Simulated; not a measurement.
**What each rung costs, and what it gives**

Saddle point of CH₃NO₂, closed shell (CH₃NO₂ ([NH][C]([OH])[OH]) → CH₃NO₂ ([NH2][C]([O])[OH]); bonds formed: H1–N5; bonds broken: H1–O2), PBE0-D4/def2-TZVP structure:

```
7
angstrom
H 1.0586 -0.7154 -0.7242
O 0.7772 -0.9890 0.5067
C -0.0192 -0.0484 0.1507
O -0.9225 0.4801 0.9520
N 0.2256 0.2632 -1.0849
H -0.8574 0.0350 1.8055
H -0.2622 0.9746 -1.6058
```

Barriers are electronic and count from the start structure reached by relaxing down the imaginary mode.

Program: an electronic-structure code. Basis: as named in each row. Cores are frozen in the correlated methods. B3LYP uses VWN-RPA correlation. Extrapolation: Hartree–Fock as exp(−7.88 √X), correlation as X^−2.97.

Times are rough, for one single point on 2 threads of a shared host (Arm Neoverse V1).

The estimate by CCSD(T) at an estimated basis limit (MP2 extrapolated from triple and quadruple zeta, plus CCSD(T) − MP2 in triple zeta) is 142.8 kJ/mol.

| method | basis | time (s) | barrier (kJ/mol) | method less estimate |
| --- | --- | --- | --- | --- |
| SPW92 | def2-TZVPP | under 1 | 99.1 | -43.7 |
| BLYP-D4 | def2-TZVPP | 1 | 126.9 | -15.9 |
| PBE-D4 | def2-TZVPP | 1 | 114.8 | -28.0 |
| PBE0-D4 | def2-TZVPP | 2 | 130.8 | -12.0 |
| B3LYP-D4 | def2-TZVPP | 2 | 138.4 | -4.4 |
| BHLYP-D4 | def2-TZVPP | 2 | 157.0 | 14.3 |
| CAM-B3LYP-D4 | def2-TZVPP | 2 | 140.0 | -2.8 |
| r2SCAN-D4 | def2-TZVPP | 3 | 128.3 | -14.4 |
| r2SCAN0-D4 | def2-TZVPP | 3 | 138.8 | -4.0 |
| B2PLYP | def2-TZVPP | 3 | 138.4 | -4.4 |
| PBE-QIDH | def2-TZVPP | 3 | 138.1 | -4.7 |
| RPA on PBE | def2-TZVPP | 3 | 140.9 | -1.8 |
| wB97X-V | def2-TZVPP | 6 | 139.9 | -2.9 |
| B97M-V | def2-TZVPP | 6 | 142.1 | -0.7 |
| wB97M-V | def2-TZVPP | 6 | 139.0 | -3.8 |
| MP2 | def2-QZVPP | 12 | 134.6 | -8.1 |
| CCSD(T) | def2-TZVPP | 36 | 143.8 | 1.1 |

All methods are single points on the PBE0-D4 structures.

No T1 diagnostic of these runs exceeds 0.016.

Labels in which every atom is bracketed show which atoms are joined, not bond orders.
